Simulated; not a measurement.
Results of G0W0@HSE06 (hard PAW, contour deformation) for diamond-structure Ge.

The cell has the measured lattice parameters. Conventional cell: a = 5.6580 Å, b = 5.6580 Å, c = 5.6580 Å, α = 90.00°, β = 90.00°, γ = 90.00°.

The quasiparticle gap at Γ at a fixed k mesh 2×2×2:

```json
[
 {"response cutoff": "200 eV, 534 empty bands", "value (eV)": "1.318"},
 {"response cutoff": "250 eV, 747 empty bands", "value (eV)": "1.302"},
 {"response cutoff": "300 eV, 982 empty bands", "value (eV)": "1.291"},
 {"response cutoff": "400 eV, 1511 empty bands", "value (eV)": "1.280"}
]
```

Taking the value to converge with the response cutoff E as E^(−3/2), extrapolate from the last two rows.

With y = y∞ + c/w and weights w = 5196 and 8000 for the last two rows, y∞ = (w2 y2 − w1 y1)/(w2 − w1) = (8000 × 1.280 − 5196 × 1.291)/2804 = 1.260 eV, which lies 0.020 beyond the last row. Successive pairs of rows give 1.262, 1.256, 1.260. The limit also hangs on the law assumed, so its last digits aren't firm.

The other settings are not extrapolated, so this is the limit in one setting alone. The 2×2×2 mesh is far too coarse for Ge, in both the exchange and the screening, and its error in the gap is much larger than the change with the cutoff. The rows show how the gap moves with the cutoff, not the converged gap of Ge.

The smallest gap on this mesh is 1.04 eV and indirect, from Γ to L.

Spin–orbit coupling is not included.

Note: filled d or f shells below the valence bands can shift G0W0 gaps through exchange with them, which wasn't tested here. Note: GW on a hybrid start was not checked against another program.

The program is a code for electronic structure.
